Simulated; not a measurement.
# PH2+ (triplet): inputs that go wrong at scale of all distances = 2.008

3 inputs are run for PH2+ (triplet) as typed; the log has to tell whether the result can be used and what must change.

Program: an electronic-structure code, Gaussian basis. Level of theory: the settings change from run to run. These are calculated values, not measurements.

10 further runs of the same task are left out: 5 that didn't finish, 5 set aside as unsound or not needed.

## Step 1: What is computed

The geometry derives from a PBE0/def2-TZVP stationary point (not a proven minimum). All distances are scaled together.

3 atoms, charge 1, spin multiplicity 3.

Atoms are counted from 1 here; the program's logs count them from 0.

No contacts short enough for the rule that draws bonds.

## Step 2: Attempt 1

Input file in.yaml:

```yaml
crystal:
  periodic: [false, false, false]
  atoms:
    - {symbol: P, position_ang: [0.000000, -0.083961, 0.000000]}
    - {symbol: H, position_ang: [0.000000, 1.290044, -2.489354]}
    - {symbol: H, position_ang: [0.000000, 1.290044, 2.489354]}
basis:
  gaussian: {orbitals: cc-pVDZ}
total_charge: 1
magnetization: {spin_polarized: false, initial_magnetization: 2}
correlation: {method: ccsd_t, electrons: valence}
multiplicity: 3
output: {forces: true}
```

The run is started by

```bash
$ dft run in.yaml --threads 1 --pin off --events-out ev --progress --plain --max-ram 2393MiB
```

The program printed:

```text
Error: YAML parse error: error: line 12 column 1: unknown field `multiplicity`, expected one of crystal, accuracy, basis, kpoints, hamiltonian, magnetization, projection, total_charge, correlation, batch, efield, external_charges, scf, relax, neb, saddle, md, ramp, phonons, dielectric, real_time, elastic, magnetic_configurations, gw, evaluate, workflow, output, checkpoint, execution
  --> <input>:12:1
   |
10 | magnetization: {spin_polarized: false, initial_magnetization: 2}
11 | correlation: {method: ccsd_t, electrons: valence}
12 | multiplicity: 3
   | ^ unknown field `multiplicity`, expected one of crystal, accuracy, basis, kpoints, hamiltonian, magnetization, projection, total_charge, correlation, batch, efield, external_charges, scf, relax, neb, saddle, md, ramp, phonons, dielectric, real_time, elastic, magnetic_configurations, gw, evaluate, workflow, output, checkpoint, execution
13 | output: {forces: true}
   |
```

It took 0.03 s on 1 thread of Arm Neoverse V1, shared host.

What is wrong: The run was refused. The input holds a key that the program doesn't read here. Cure: remove it or spell it as the reference does.

## Step 3: Attempt 2

Input file in.yaml:

```yaml
crystal:
  periodic: [false, false, false]
  atoms:
    - {symbol: P, position_ang: [0.000000, -0.083961, 0.000000]}
    - {symbol: H, position_ang: [0.000000, 1.290044, -2.489354]}
    - {symbol: H, position_ang: [0.000000, 1.290044, 2.489354]}
basis:
  gaussian: {orbitals: "6-31++G**"}
total_charge: 1
correlation: {method: fic_mrcisd_q, electrons: all, active_space: {window: {electrons: 4, orbitals: 4}}}
scf: {lower_state_search: full}
magnetization: {spin_polarized: true, initial_magnetization: 2}
```

Launched as before.

The program printed:

```text
Error: invalid value for `correlation.active_space`: it starts from restricted Hartree–Fock orbitals; set hamiltonian.xc: hf without magnetization.spin_polarized
```

Wall time 0.03 s (1 thread of Arm Neoverse V1, shared host).

Diagnosis: The run was refused. An active space is asked on unrestricted orbitals. Fix: drop spin_polarized: true.

## Step 4: Attempt 3

Input file in.yaml:

```yaml
crystal:
  periodic: [false, false, false]
  atoms:
    - {symbol: P, position_ang: [0.000000, -0.083961, 0.000000]}
    - {symbol: H, position_ang: [0.000000, 1.290044, -2.489354]}
    - {symbol: H, position_ang: [0.000000, 1.290044, 2.489354]}
basis:
  gaussian: {orbitals: def2-SVP}
total_charge: 1
magnetization: {spin_polarized: false, initial_magnetization: 2}
correlation: {method: sc_nevpt2, electrons: valence, active_space: {window: {electrons: 4, orbitals: 4}, states: [{multiplicity: 3, weights: [1, 1]}], root: 5}}
accuracy: high
```

The command is unchanged.

The program printed:

```text
Error: the active space averages no state 5, counted from zero
```

Wall time 0.03 s (1 thread of Arm Neoverse V1, shared host).

**Diagnosis.** The run was refused. The root asked for lies beyond the states averaged. Fix: average more states or name a lower root.

## Step 5: Summary

```csv
attempt,level,ended,cause,time
1,CCSD(T) on ROHF/cc-pVDZ,refused,the input holds a key that the program doesn't read here,0.03 s
2,"MRCISD+Q(4,4)/6-31++G**",refused,an active space is asked on unrestricted orbitals,0.03 s
3,"NEVPT2(4,4)/def2-SVP",refused,the root asked for lies beyond the states averaged,0.03 s
```

3 refused.
